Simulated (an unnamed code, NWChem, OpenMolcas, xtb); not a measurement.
# Redistribution: C4H9F + CHCl2F → C3H7F + C2H3Cl2F

Species: C4H9F `CCC(C)F`, singlet; CHCl2F (dichlorofluoromethane) `FC(Cl)Cl`, singlet; C3H7F (1-fluoropropane) `CCCF`, singlet; C2H3Cl2F (1,1-dichloro-1-fluoroethane) `CC(F)(Cl)Cl`, singlet. The partners trade CH3 for H; both sit on C, so the bond types are kept.

Shapes, held fixed at every level: PBE0-D4/def2-TZVP. Flexible molecules stand in one conformer, not always the lowest. Programs: unnamed code, NWChem 7.3.0, OpenMolcas 26.06, xtb 6.7.1. A level may come from different programs for different species; with the same settings they agree closely. Electronic energies: no zero-point or thermal term.

```json
{"level": "GFN0-xTB", "kind": "semi-empirical", "ΔE (kJ/mol)": "+3.8"}
{"level": "HF/STO-3G", "kind": "Hartree–Fock", "ΔE (kJ/mol)": "-16.3"}
{"level": "HF/3-21G", "kind": "Hartree–Fock", "ΔE (kJ/mol)": "-26.6"}
{"level": "HF/def2-SVP", "kind": "Hartree–Fock", "ΔE (kJ/mol)": "-7.5"}
{"level": "B3LYP/6-31G* (spherical functions)", "kind": "global hybrid", "ΔE (kJ/mol)": "-7.0"}
{"level": "PBE0/def2-SVP", "kind": "global hybrid", "ΔE (kJ/mol)": "-9.3"}
```

PBE0/def2-SVP gives ΔE = -9.3 kJ/mol; the levels span -26.6 to +3.8. They disagree on the sign: 1 of 6 are positive. The median of the levels is -8.4. No measured value is set beside it here. Rows in sets without polarisation functions are far from converged.
